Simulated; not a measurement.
Reactions of `C1CC1C1CC1`.

Gas-phase electronic energies from the program, PBE0-D4/def2-TZVP geometries. CCSD(T)/CBS is the MP2 limit (def2-TZVPP, def2-QZVPP) plus CCSD(T) − MP2 in def2-TZVPP, frozen cores. This one scheme is used for every species, atoms too. DFT in def2-TZVPP. Open shells (•) are unrestricted, without spin–orbit coupling. Spin–orbit coupling would lower the free atoms: a little for C. Each species was taken in one conformer, which may not be the lowest.

| reaction | CCSD(T)/CBS(def2) (eV) |
| --- | --- |
| `C1CC1C1CC1` → `CC1CC=CC1` | -1.37 |
| `C1CC1C1CC1` → `C1=CCCCC1` | -1.51 |
| `C1CC1C1CC1` → 2 `[CH]1CC1`• | 4.89 |
| `C1CC1C1CC1` → `C1C[C@@H]2C[C@@H]2C1` | -1.08 |
| `C1CC1C1CC1` + `CF` → `FCC1CC1` + `C1CC1` | -0.09 |
| `C1CC1C1CC1` → 6 C• + 10 H• | ? |
| `C1CC1C1CC1` + H₂O → `OC1CC1` + `C1CC1` | ? |
| `C1CC1C1CC1` + H–F → `FC1CC1` + `C1CC1` | ? |
| `C1CC1C1CC1` → `CCC#CCC` | -0.27 |

Problem. Fill in the missing values. (Estimate.)

Solution. The calculation gave: `C1CC1C1CC1` → 6 C• + 10 H•: +68.66 eV; `C1CC1C1CC1` + H₂O → `OC1CC1` + `C1CC1`: +0.61 eV; `C1CC1C1CC1` + H–F → `FC1CC1` + `C1CC1`: +0.65 eV.

Largest T1 diagnostic: 0.012, for `[CH]1CC1`•.

Wall-clock times of runs on species here: PBE0-D4/def2-TZVP vibrational analysis (13 runs), 0.8 s to 3.6 min each. They ran on 2 to 4 threads of AMD EPYC 7R13 or Intel Xeon Platinum 8488C (where recorded), plus one NVIDIA H100 GPU for 5 of the runs. Some shared hosts and GPUs; development build.
